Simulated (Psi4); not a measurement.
# OMP2/6-31G(d) (density fitting for correlation, spherical functions) run of C3H4F2 (SMILES C/C(F)=C\F)

What is the energy change on altering one bond length of C3H4F2 at OMP2/6-31G* (density fitting for correlation, spherical functions)? 

The calculation is run with Psi4 1.11.

2 further runs of the same task are left out: 2 set aside as unsound or not needed.

## Step 1: The system as given

C3H4F2 has 9 atoms, charge 0, and is taken as a singlet. SMILES: `C/C(F)=C\F`. The coordinates come from a PBE0-D4/def2-TZVP relaxation.

Bond lengths: C1–C2 1.476 Å, C2–F3 1.346 Å, C2–C4 1.323 Å, C4–F5 1.339 Å, C1–H6 1.089 Å, C1–H7 1.093 Å, C1–H8 1.093 Å, C4–H9 1.082 Å. Some angles: C1–C2–F3 114.4°, C1–C2–C4 128.4°, F3–C2–C4 117.1°, C2–C4–F5 120.9°, C2–C1–H6 110.3°, C2–C1–H7 110.4°, C2–C1–H8 110.3°, C2–C4–H9 124.5°, F5–C4–H9 114.6°, H6–C1–H7 109.0°.

## Step 2: The energy at OMP2/6-31G(d) (density fitting for correlation, spherical functions)

c3h4f2.json reads:

```json
{
  "schema_name": "qcschema_input",
  "schema_version": 1,
  "molecule": {
    "schema_name": "qcschema_molecule",
    "schema_version": 2,
    "symbols": ["C", "C", "F", "C", "F", "H", "H", "H", "H"],
    "geometry": [-0.1579811, -1.71133598, -1.33622534, 0.87607703, 0.36622892, 0.20957063, 3.40887696, 0.57939003, 0.1269896, -0.36055974, 2.0065112, 1.63404618, -2.88353309, 1.92411914, 1.81942831, -2.20890087, -1.76519317, -1.17786629, 0.61283818, -3.5237723, -0.7120488, 0.35715824, -1.45527809, -3.32081572, 0.52326516, 3.49202491, 2.7247961],
    "molecular_charge": 0,
    "molecular_multiplicity": 1,
    "fix_symmetry": "c1",
    "fix_com": true,
    "fix_orientation": true
  },
  "driver": "energy",
  "model": {
    "method": "omp2",
    "basis": "6-31G*"
  },
  "keywords": {
    "puream": true,
    "e_convergence": 1e-09,
    "d_convergence": 1e-08,
    "scf_type": "pk",
    "num_frozen_docc": 5
  }
}
```

Command:

```
$ psi4 --qcschema c3h4f2.json -n 1 --memory 2200MB
```

stdout (excerpt; [...] marks lines left out):

```text
[...]
  Running in c1 symmetry.
[...]
  Nuclear repulsion =  172.975178916592711
[...]
  Multiplicity = 1
[...]
  Nalpha       = 20
  Nbeta        = 20
[...]
    Number of basis functions: 78
[...]
   @RHF iter   1:  -314.69712235393899   -7.35525e-01   4.48932e-03 DIIS/ADIIS
[...]
   @RHF iter  12:  -314.76485300894200   -4.09273e-12   7.30019e-09 DIIS
[...]
    Orbital Energies [Eh]
    ---------------------
    Doubly Occupied:
       1A    -26.307515     2A    -26.306717     3A    -11.329067
       4A    -11.316645     5A    -11.238880     6A     -1.626606
       7A     -1.621206     8A     -1.084065     9A     -0.973845
      10A     -0.818396    11A     -0.756117    12A     -0.729811
      13A     -0.703737    14A     -0.678568    15A     -0.662224
      16A     -0.615667    17A     -0.581191    18A     -0.567269
      19A     -0.542664    20A     -0.362845
[...]
  @RHF Final Energy:  -314.76485300894200
   => Energetics <=
    Nuclear Repulsion Energy =            172.9751789165927107
    One-Electron Energy =                -777.8339995597536927
    Two-Electron Energy =                 290.0939676342189273
    Total Energy =                       -314.7648530089419978
[...]
 Multipole Moments:
 ------------------------------------------------------------------------------------
     Multipole            Electronic (a.u.)      Nuclear  (a.u.)        Total (a.u.)
 ------------------------------------------------------------------------------------
 L = 1.  Multiply by 2.5417464519 to convert [e a0] to [Debye]
 Dipole X            :         -6.1854426            6.1576727           -0.0277699
 Dipole Y            :        -23.4358729           23.2477887           -0.1880842
 Dipole Z            :        -18.2226778           18.0761753           -0.1465025
 Magnitude           :                                                    0.2400204
[...]
	Warning: cc_lambda option is changed to TRUE
	For this residual convergence, default PCG convergence is:     1.00e-07
[...]
	DF-MP2 Total Energy (a.u.)         :  -315.47850855242785
[...]
	DF-MP2 Total Energy (a.u.)         :  -315.48757084287416
[...]
	DF-OMP2 Total Energy (a.u.)        :  -315.48757084289042
[...]
```

The result, in JSON:

```text
{
 "driver": "energy",
 "model": {
  "method": "omp2",
  "basis": "6-31G*"
 },
 "success": true,
 "return_result": -315.4875708428904,
 "properties": {
  "calcinfo_nbasis": 78,
  "calcinfo_nmo": 78,
  "calcinfo_nalpha": 20,
  "calcinfo_nbeta": 20,
  "calcinfo_natom": 9,
  "nuclear_repulsion_energy": 172.9751789165927,
  "return_energy": -315.4875708428904,
  "scf_one_electron_energy": -777.8339995597537,
  "scf_two_electron_energy": 290.0939676342189,
  "scf_dipole_moment": [-0.027769909563227557, -0.18808416825545038, -0.14650251326280284],
  "scf_total_energy": -314.764853008942,
  "scf_iterations": 12,
  "mp2_singles_energy": 0.0,
  "mp2_doubles_energy": -0.7136555434858791,
  "mp2_correlation_energy": -0.7136555434858565,
  "mp2_total_energy": -315.47850855242785
 }
}
```

It took 8.7 s on 1 thread of AMD EPYC 9R45 (Zen 5), shared host; peak memory 0.29 GiB.

## Step 3: The distorted shape at the same level

c3h4f2.xyz reads:

```xyz
9
C3H4F2
C      0.014583    -1.035830    -0.820196
C      0.561783     0.063570    -0.002196
F      1.902083     0.176370    -0.045896
C     -0.190800     1.061800     0.864700
F     -1.525900     1.018200     0.962800
H     -1.070717    -1.064330    -0.736396
H      0.422483    -1.994930    -0.489896
H      0.287183    -0.900330    -1.870396
H      0.276900     1.847900     1.441900
```

run_ase.py reads:

```python
import numpy as np
from ase.calculators.psi4 import Psi4
from ase.io import read

mol = read('c3h4f2.xyz')
calc = Psi4(atoms=mol, method='omp2', basis='6-31G*', memory='2200MB', num_threads=1, charge=0, multiplicity=1, label='calc', reference='rhf')
calc.psi4.set_options({'puream': True, 'e_convergence': 1e-09, 'd_convergence': 1e-08, 'scf_type': 'pk', 'num_frozen_docc': 5})
mol.calc = calc

print(f'energy: {mol.get_potential_energy():.6f} eV')
```

Command:

```
$ python run_ase.py
```

calc.dat (excerpt; [...] marks lines left out):

```text
[...]
  Running in c1 symmetry.
[...]
  Nuclear repulsion =  167.020993078439261
[...]
  Multiplicity = 1
[...]
  Nalpha       = 20
  Nbeta        = 20
[...]
    Number of basis functions: 78
[...]
   @RHF iter   1:  -314.65043168671787   -1.01168e+00   4.65140e-03 ADIIS/DIIS
[...]
   @RHF iter  13:  -314.72177408151407   -2.72848e-12   5.90920e-09 DIIS
[...]
    Orbital Energies [Eh]
    ---------------------
    Doubly Occupied:
       1A    -26.314737     2A    -26.312327     3A    -11.361099
       4A    -11.344621     5A    -11.244014     6A     -1.629563
       7A     -1.624748     8A     -1.057613     9A     -0.948171
      10A     -0.826039    11A     -0.744587    12A     -0.724361
      13A     -0.700440    14A     -0.682585    15A     -0.671365
      16A     -0.623997    17A     -0.583763    18A     -0.570136
      19A     -0.528429    20A     -0.322979
[...]
  @RHF Final Energy:  -314.72177408151407
   => Energetics <=
    Nuclear Repulsion Energy =            167.0209930784392611
    One-Electron Energy =                -765.8543923314507538
    Two-Electron Energy =                 284.1116251714974510
    Total Energy =                       -314.7217740815140701
[...]
 Multipole Moments:
 ------------------------------------------------------------------------------------
     Multipole            Electronic (a.u.)      Nuclear  (a.u.)        Total (a.u.)
 ------------------------------------------------------------------------------------
 L = 1.  Multiply by 2.5417464519 to convert [e a0] to [Debye]
 Dipole X            :          0.7061064           -0.7128715           -0.0067651
 Dipole Y            :          3.3916775           -3.6232999           -0.2316224
 Dipole Z            :          2.6213929           -2.8045299           -0.1831370
 Magnitude           :                                                    0.2953538
[...]
	Warning: cc_lambda option is changed to TRUE
	For this residual convergence, default PCG convergence is:     1.00e-07
[...]
	DF-MP2 Total Energy (a.u.)         :  -315.45076880467946
[...]
	DF-MP2 Total Energy (a.u.)         :  -315.46149347608156
[...]
	DF-OMP2 Total Energy (a.u.)        :  -315.46149347608895
[...]
```

On the terminal:

```text
energy: -8584.144475 eV
```

Wall time 9 s (1 thread of AMD EPYC 9R45 (Zen 5), shared host); peak memory 0.29 GiB.

## Step 4: Outcome

Level: OMP2/6-31G* (density fitting for correlation, spherical functions), 5 core orbitals frozen.

| quantity | value |
| --- | --- |
| first shape: total energy | -315.48757 Eh |
| first shape: HOMO energy (Hartree–Fock orbitals) | -9.87 eV |
| first shape: LUMO energy (Hartree–Fock orbitals) | 5.15 eV |
| first shape: HOMO–LUMO gap (Hartree–Fock orbitals) | 15.02 eV |
| first shape: correlation energy (5 core orbitals frozen) | -722.7 mEh |
| distorted shape: total energy | -315.46149 Eh |
| distorted shape: HOMO energy (Hartree–Fock orbitals) | -8.79 eV |
| distorted shape: LUMO energy (Hartree–Fock orbitals) | 3.91 eV |
| distorted shape: HOMO–LUMO gap (Hartree–Fock orbitals) | 12.70 eV |
| distorted shape: correlation energy (5 core orbitals frozen) | -739.7 mEh |
| energy change with the C2–C4 bond stretched from 1.323 to 1.521 Å | 0.710 eV |

What this shows: With the C2–C4 bond stretched from 1.323 to 1.521 Å the energy rises by 0.71 eV (68.5 kJ/mol). The first shape isn't relaxed at this level, so the change isn't measured from a minimum.
